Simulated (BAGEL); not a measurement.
**HF/6-31G(d) (density fitting with qzvpp-jkfit, spherical functions) run of BSiH6O− (SMILES [BH3-]O[SiH3])**

Aim: the vertical singlet–triplet gap of BSiH6O− at HF/6-31G* (density fitting with qzvpp-jkfit, spherical functions), from 2 runs. 

Program for the calculation: BAGEL 1.2.2.

3 further runs of the same task are left out: 2 that didn't finish, 1 set aside as unsound or not needed. Runs told in other sessions of the task aren't counted.

### Step 1. The molecule

BSiH6O− has 9 atoms, charge -1, and is taken as a singlet. SMILES: `[BH3-]O[SiH3]`. Geometry: relaxed at GFN2-xTB.

Bond lengths: B1–O2 1.502 Å, O2–Si3 1.554 Å, B1–H4 1.219 Å, B1–H5 1.216 Å, B1–H6 1.219 Å, Si3–H7 1.484 Å, Si3–H8 1.488 Å, Si3–H9 1.489 Å. Some angles: B1–O2–Si3 141.2°, O2–B1–H4 109.2°, O2–B1–H5 107.3°, O2–B1–H6 109.2°, O2–Si3–H7 106.0°, O2–Si3–H8 116.7°, O2–Si3–H9 116.6°, H4–B1–H5 110.5°, H4–B1–H6 110.0°, H5–B1–H6 110.5°.

### Step 2. A single-point energy at HF/6-31G(d) (density fitting with qzvpp-jkfit, spherical functions)

Input file job.json:

```json
{ "bagel" : [

{
  "title" : "molecule",
  "basis" : "6-31gs.json",
  "df_basis" : "qzvpp-jkfit",
  "angstrom" : true,
  "geometry" : [
    { "atom" : "B", "xyz" : [   -0.667570,    1.032230,   -0.868430 ] },
    { "atom" : "O", "xyz" : [    0.417070,    0.150870,   -0.319530 ] },
    { "atom" : "Si", "xyz" : [    0.662910,   -0.934770,    0.764320 ] },
    { "atom" : "H", "xyz" : [   -1.572440,    0.335800,   -1.295160 ] },
    { "atom" : "H", "xyz" : [   -0.178010,    1.691880,   -1.764450 ] },
    { "atom" : "H", "xyz" : [   -1.082030,    1.757900,    0.019310 ] },
    { "atom" : "H", "xyz" : [    2.090500,   -1.320000,    0.639400 ] },
    { "atom" : "H", "xyz" : [   -0.126890,   -2.190450,    0.644590 ] },
    { "atom" : "H", "xyz" : [    0.456470,   -0.523470,    2.179950 ] }
  ]
},
{
  "title" : "hf",
  "charge" : -1
},
{
  "title" : "print",
  "file" : "orbitals.molden",
  "orbitals" : true
}

]}
```

The basis set 6-31G* is read from a file made from the Basis Set Exchange's data (not shown).

Command:

```
$ BAGEL_NUM_THREADS=1 BAGEL job.json > job.out
```

The program printed:

```text
* using 1 threads per process

  ===============================================================
  ===============================================================

  *** Geometry ***

  { "atom" : "B", "xyz" : [     -1.261524,      1.950632,     -1.641095 ] },
  { "atom" : "O", "xyz" : [      0.788148,      0.285103,     -0.603824 ] },
  { "atom" : "Si", "xyz" : [      1.252718,     -1.766459,      1.444355 ] },
  { "atom" : "H", "xyz" : [     -2.971481,      0.634570,     -2.447498 ] },
  { "atom" : "H", "xyz" : [     -0.336390,      3.197190,     -3.334327 ] },
  { "atom" : "H", "xyz" : [     -2.044740,      3.321950,      0.036491 ] },
  { "atom" : "H", "xyz" : [      3.950472,     -2.494438,      1.208291 ] },
  { "atom" : "H", "xyz" : [     -0.239787,     -4.139351,      1.218099 ] },
  { "atom" : "H", "xyz" : [      0.862603,     -0.989215,      4.119508 ] },

  Number of auxiliary basis functions:      388

  Since a DF basis is specified, we compute 2- and 3-index integrals:
    o Being stored without compression. Storage requirement is 0.010 GB

  Number of basis functions:       58
  Number of electrons      :       33

    * METHOD: MOLECULE                             0.30

  *** RHF ***

  === Nuclear Repulsion ===
   108.5475843235

      * DIIS with orbital gradients will be used.

  === RHF iteration (6-31gs.json) ===
      0       -391.77912896          0.02790332           0.03
      1       -391.89841348          0.02054925           0.03
      2       -391.99443976          0.00196826           0.03
      3       -391.99588598          0.00040215           0.03
      4       -391.99594032          0.00007003           0.03
      5       -391.99594242          0.00001025           0.03
      6       -391.99594248          0.00000240           0.03
      7       -391.99594249          0.00000075           0.03
      8       -391.99594249          0.00000023           0.03
      9       -391.99594249          0.00000006           0.03
     10       -391.99594249          0.00000002           0.03
     11       -391.99594249          0.00000001           0.03
    * SCF iteration converged.

    * Permanent dipole moment:
           (   -1.003349,     1.533427,    -1.284222) a.u.

    * METHOD: HF                                   0.51

    * METHOD: PRINT                                0.01

  ===============================================================
```

Wall time 1.1 s (1 thread of Intel Xeon Platinum 8259CL at 2.50GHz (Skylake/Cascade Lake), shared host); peak memory 0.081 GiB.

### Step 3. The triplet

Input file hf.json:

```json
{ "bagel" : [

{
  "title" : "molecule",
  "basis" : "6-31gs.json",
  "df_basis" : "qzvpp-jkfit",
  "angstrom" : true,
  "geometry" : [
    { "atom" : "B", "xyz" : [      -0.667570,       1.032230,      -0.868430 ] },
    { "atom" : "O", "xyz" : [       0.417070,       0.150870,      -0.319530 ] },
    { "atom" : "Si", "xyz" : [       0.662910,      -0.934770,       0.764320 ] },
    { "atom" : "H", "xyz" : [      -1.572440,       0.335800,      -1.295160 ] },
    { "atom" : "H", "xyz" : [      -0.178010,       1.691880,      -1.764450 ] },
    { "atom" : "H", "xyz" : [      -1.082030,       1.757900,       0.019310 ] },
    { "atom" : "H", "xyz" : [       2.090500,      -1.320000,       0.639400 ] },
    { "atom" : "H", "xyz" : [      -0.126890,      -2.190450,       0.644590 ] },
    { "atom" : "H", "xyz" : [       0.456470,      -0.523470,       2.179950 ] }
  ]
},

{ "title" : "uhf", "charge" : -1, "nopen" : 2 },

{ "title" : "print", "file" : "orbitals.molden", "orbitals" : true }

]}
```

The basis set 6-31G* is read from a file made from the Basis Set Exchange's data (not shown).

Command:

```
$ BAGEL_NUM_THREADS=1 BAGEL hf.json > hf.out
```

The program printed:

```text
* using 1 threads per process

  ===============================================================
  ===============================================================

  *** Geometry ***

  { "atom" : "B", "xyz" : [     -1.261524,      1.950632,     -1.641095 ] },
  { "atom" : "O", "xyz" : [      0.788148,      0.285103,     -0.603824 ] },
  { "atom" : "Si", "xyz" : [      1.252718,     -1.766459,      1.444355 ] },
  { "atom" : "H", "xyz" : [     -2.971481,      0.634570,     -2.447498 ] },
  { "atom" : "H", "xyz" : [     -0.336390,      3.197190,     -3.334327 ] },
  { "atom" : "H", "xyz" : [     -2.044740,      3.321950,      0.036491 ] },
  { "atom" : "H", "xyz" : [      3.950472,     -2.494438,      1.208291 ] },
  { "atom" : "H", "xyz" : [     -0.239787,     -4.139351,      1.218099 ] },
  { "atom" : "H", "xyz" : [      0.862603,     -0.989215,      4.119508 ] },

  Number of auxiliary basis functions:      388

  Since a DF basis is specified, we compute 2- and 3-index integrals:
    o Being stored without compression. Storage requirement is 0.010 GB

  Number of basis functions:       58
  Number of electrons      :       33

    * METHOD: MOLECULE                             0.19

  *** Open-shell HF ***

  === Nuclear Repulsion ===
   108.5475843235

      * DIIS with orbital gradients will be used.

  === UHF iteration (6-31gs.json) ===
      0       -391.41516458          0.05651892           0.06
      1       -391.51852317          0.05717980           0.06
      2       -391.59681454          0.04563757           0.06
      3       -391.74227781          0.00525503           0.06
      4       -391.75314414          0.00377234           0.06
      5       -391.76091837          0.00250737           0.06
      6       -391.76555407          0.00098547           0.06
      7       -391.76596864          0.00060265           0.06
      8       -391.76618617          0.00023694           0.06
      9       -391.76624513          0.00006716           0.06
     10       -391.76625581          0.00003190           0.06
     11       -391.76625943          0.00001955           0.06
     12       -391.76626071          0.00000701           0.06
     13       -391.76626083          0.00000334           0.06
     14       -391.76626090          0.00000162           0.06
     15       -391.76626092          0.00000091           0.06
     16       -391.76626093          0.00000045           0.06
     17       -391.76626093          0.00000028           0.06
     18       -391.76626093          0.00000017           0.06
     19       -391.76626093          0.00000013           0.06
     20       -391.76626093          0.00000012           0.06
     21       -391.76626093          0.00000011           0.06
     22       -391.76626093          0.00000010           0.06
     23       -391.76626093          0.00000010           0.06
     24       -391.76626093          0.00000008           0.06
     25       -391.76626093          0.00000006           0.06
     26       -391.76626093          0.00000004           0.06
     27       -391.76626093          0.00000002           0.06
     28       -391.76626093          0.00000001           0.06
     29       -391.76626093          0.00000001           0.06
    * SCF iteration converged.

    * S^2 (UHF) is 2.0148

    * Permanent dipole moment:
           (   -0.154036,    -0.226043,     0.300273) a.u.

    * METHOD: UHF                                  1.90

    * METHOD: PRINT                                0.01

  ===============================================================
```

Run time: 2.4 s. Hardware: 1 thread of Intel Xeon Platinum 8259CL at 2.50GHz (Skylake/Cascade Lake), shared host; peak memory 0.081 GiB.

### Step 4. What came out

At HF/6-31G* (density fitting with qzvpp-jkfit, spherical functions):

| quantity | value |
| --- | --- |
| singlet: total energy | -391.99594 Eh |
| singlet: HOMO energy | -4.86 eV |
| singlet: LUMO energy | 8.58 eV |
| singlet: HOMO–LUMO gap (to an unbound level, set by the basis) | 13.44 eV |
| triplet: total energy | -391.76626 Eh |
| triplet: ⟨S²⟩ | 2.015 |
| vertical energy of the triplet above the singlet | 6.250 eV |

**Reading.** At this shape the triplet lies 6.25 eV (603 kJ/mol) above the singlet. For an anion a state so high probably lies above electron detachment.
